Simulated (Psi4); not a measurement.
# C2H4O2 (methyl formate): MP3/6-311+G(d,p)

What is the vertical singlet–triplet gap of C2H4O2 (methyl formate) at MP3/6-311+G**? 

Program for the calculation: Psi4 1.11.

5 further runs of the same task are left out: 4 that didn't finish, 1 set aside as unsound or not needed.

### Step 1. The structure to begin with

The species is C2H4O2 (8 atoms), meant as a singlet with charge 0. SMILES: `COC=O`. The coordinates come from a PBE0-D4/def2-TZVP relaxation. This is one conformer, not always the lowest.

Bond lengths: C1–O2 1.427 Å, O2–C3 1.330 Å, C3–O4 1.196 Å, C1–H5 1.091 Å, C1–H6 1.087 Å, C1–H7 1.091 Å, C3–H8 1.100 Å. Angles: C1–O2–C3 115.2°, O2–C3–O4 125.8°, O2–C1–H5 110.5°, O2–C1–H6 105.9°, O2–C1–H7 110.5°, O2–C3–H8 109.2°, O4–C3–H8 125.0°, H5–C1–H6 110.6°, H5–C1–H7 108.9°, H6–C1–H7 110.6°.

### Step 2. The energy at MP3/6-311+G(d,p)

c2h4o2.py

```python
import psi4

psi4.set_memory(1600000000)
psi4.set_num_threads(1)
psi4.set_output_file('output.dat', False)

mol = psi4.geometry("""
0 1
C      0.012500     1.014000    -0.113700
O      0.065700    -0.091700     0.787600
C      0.016500    -1.291800     0.216700
O     -0.066200    -1.504700    -0.957200
H     -0.916500     0.996100    -0.684900
H      0.062500     1.905400     0.506600
H      0.853900     0.981700    -0.806900
H      0.064000    -2.066100     0.996100
units angstrom
symmetry c1
""")

options = {'basis': '6-311+G**', 'reference': 'rhf', 'puream': True, 'e_convergence': 1e-09, 'd_convergence': 1e-08, 'scf_type': 'pk', 'num_frozen_docc': 4, 'mp_type': 'conv'}
psi4.set_options(options)

e = psi4.energy("mp3")
print('E =', round(e, 9))
for k, v in sorted(psi4.core.scalar_variables().items()):
    print(f'{k:45s} {v:18.10f}')
```

Started as:

```
$ python c2h4o2.py
```

output.dat:

```text
[...]
  Running in c1 symmetry.
[...]
  Nuclear repulsion =  122.958865102773274
[...]
  Multiplicity = 1
[...]
  Nalpha       = 16
  Nbeta        = 16
[...]
    Number of basis functions: 112
[...]
   @RHF iter   1:  -227.74180609052544   -7.48339e-01   4.55160e-03 DIIS/ADIIS
[...]
   @RHF iter  13:  -227.85513190201459   -1.87583e-12   2.30794e-09 DIIS
[...]
    Orbital Energies [Eh]
    ---------------------
    Doubly Occupied:
       1A    -20.616983     2A    -20.560074     3A    -11.388755
       4A    -11.294476     5A     -1.480176     6A     -1.379320
       7A     -0.996285     8A     -0.822008     9A     -0.745886
      10A     -0.687092    11A     -0.681726    12A     -0.600552
      13A     -0.558214    14A     -0.539847    15A     -0.472792
      16A     -0.467858
[...]
  @RHF Final Energy:  -227.85513190201459
   => Energetics <=
    Nuclear Repulsion Energy =            122.9588651027732737
    One-Electron Energy =                -555.0439006399894879
    Two-Electron Energy =                 204.2299036352015946
    Total Energy =                       -227.8551319020145911
[...]
 Multipole Moments:
 ------------------------------------------------------------------------------------
     Multipole            Electronic (a.u.)      Nuclear  (a.u.)        Total (a.u.)
 ------------------------------------------------------------------------------------
 L = 1.  Multiply by 2.5417464519 to convert [e a0] to [Debye]
 Dipole X            :          0.0083029            0.0345717            0.0428746
 Dipole Y            :         -2.8245764            3.3892693            0.5646928
 Dipole Z            :          0.4539812            0.1012125            0.5551937
 Magnitude           :                                                    0.7930676
[...]
	SCS-MP2 Total Energy (a.u.)        :  -228.52387181132445
	SOS-MP2 Total Energy (a.u.)        :  -228.51626815916708
[...]
	SOS-PI-MP2 Total Energy (a.u.)     :  -228.56712479433267
[...]
	MP2 Total Energy (a.u.)            :  -228.53907911563917
[...]
	SCS-MP3 Total Energy (a.u.)        :  -228.52580140176309
[...]
	MP3 Total Energy (a.u.)            :  -228.54679747739377
[...]
```

It took 42 s on 1 thread of Intel Xeon at 2.50GHz (Skylake/Cascade Lake), shared host; peak memory 1.5 GiB.

### Step 3. The triplet, same level

run.py

```python
import numpy as np
from ase.calculators.psi4 import Psi4
from ase import Atoms

a = Atoms(['C', 'O', 'C', 'O', 'H', 'H', 'H', 'H'], positions=[
    [0.012500, 1.014000, -0.113700],
    [0.065700, -0.091700, 0.787600],
    [0.016500, -1.291800, 0.216700],
    [-0.066200, -1.504700, -0.957200],
    [-0.916500, 0.996100, -0.684900],
    [0.062500, 1.905400, 0.506600],
    [0.853900, 0.981700, -0.806900],
    [0.064000, -2.066100, 0.996100],
])
calc = Psi4(atoms=a, method='mp3', basis='6-311+G**', memory='1600MB', num_threads=1, charge=0, multiplicity=3, label='c2h4o2', reference='uhf')
calc.psi4.set_options({'puream': True, 'e_convergence': 1e-09, 'd_convergence': 1e-08, 'scf_type': 'pk', 'num_frozen_docc': 4, 'maxiter': 200, 'mp_type': 'conv'})
a.calc = calc

print(f'energy: {a.get_potential_energy():.6f} eV')
```

Started as:

```
$ python run.py
```

c2h4o2.dat:

```text
[...]
  Running in c1 symmetry.
[...]
  Nuclear repulsion =  122.958865102773274
[...]
  Multiplicity = 3
[...]
  Nalpha       = 17
  Nbeta        = 15
[...]
    Number of basis functions: 112
[...]
   @UHF iter   1:  -227.55153661643155   -5.58070e-01   3.62651e-03 DIIS/ADIIS
[...]
   @UHF iter  18:  -227.69093705849076   -5.68434e-12   6.82129e-09 DIIS
[...]
   @S^2 Observed:                2.017202042E+00
[...]
    Orbital Energies [Eh]
    ---------------------
    Alpha Occupied:
       1A    -20.670910     2A    -20.590638     3A    -11.296799
       4A    -11.289668     5A     -1.552292     6A     -1.413630
       7A     -0.989204     8A     -0.855000     9A     -0.795144
      10A     -0.738454    11A     -0.738229    12A     -0.644147
      13A     -0.626733    14A     -0.561250    15A     -0.529991
      16A     -0.516706    17A     -0.248798
    Alpha Virtual:
      18A      0.070544    19A      0.083862    20A      0.096794
      21A      0.099284    22A      0.114409    23A      0.124727
      24A      0.137295    25A      0.178158    26A      0.243403
[...]
  @UHF Final Energy:  -227.69093705849076
   => Energetics <=
    Nuclear Repulsion Energy =            122.9588651027732737
    One-Electron Energy =                -554.7696345401727740
    Two-Electron Energy =                 204.1198323789087112
    Total Energy =                       -227.6909370584907606
  UHF NO Occupations:
  HONO-2 :   15  A 1.9969515
  HONO-1 :   16  A 1.0000000
[...]
 Multipole Moments:
 ------------------------------------------------------------------------------------
     Multipole            Electronic (a.u.)      Nuclear  (a.u.)        Total (a.u.)
 ------------------------------------------------------------------------------------
 L = 1.  Multiply by 2.5417464519 to convert [e a0] to [Debye]
 Dipole X            :         -0.0450385            0.0345717           -0.0104668
 Dipole Y            :         -3.0410816            3.3892693            0.3481877
 Dipole Z            :         -0.2946349            0.1012125           -0.1934225
 Magnitude           :                                                    0.3984426
[...]
	SCS-MP2 Total Energy (a.u.)        :  -228.30330220874438
	SOS-MP2 Total Energy (a.u.)        :  -228.29697935352038
[...]
	SOS-PI-MP2 Total Energy (a.u.)     :  -228.34359799159958
[...]
	MP2 Total Energy (a.u.)            :  -228.31594791919233
[...]
	SCS-MP3 Total Energy (a.u.)        :  -228.31014385157732
[...]
	MP3 Total Energy (a.u.)            :  -228.34331449052402
[...]
```

The script printed:

```text
energy: -6213.538077 eV
```

It took 75 s on 1 thread of Intel Xeon at 2.50GHz (Skylake/Cascade Lake), shared host; peak memory 1.5 GiB.

### Step 4. What came out

At MP3/6-311+G**, 4 core orbitals frozen:

| quantity | value |
| --- | --- |
| singlet: total energy | -228.54680 Eh |
| singlet: HOMO energy (Hartree–Fock orbitals) | -12.73 eV |
| singlet: LUMO energy (Hartree–Fock orbitals) | 1.88 eV |
| singlet: HOMO–LUMO gap (Hartree–Fock orbitals) | 14.61 eV |
| singlet: correlation energy (4 core orbitals frozen) | -691.7 mEh |
| triplet: total energy | -228.34331 Eh |
| triplet: HOMO energy (Hartree–Fock orbitals) (highest over α and β) | -6.77 eV |
| triplet: LUMO energy (Hartree–Fock orbitals) (lowest over α and β) | 0.75 eV |
| triplet: correlation energy (4 core orbitals frozen) | -652.4 mEh |
| triplet: ⟨S²⟩ of the reference determinant | 2.017 |
| vertical energy of the triplet above the singlet | 5.537 eV |

At this shape the triplet lies 5.54 eV (534 kJ/mol) above the singlet.
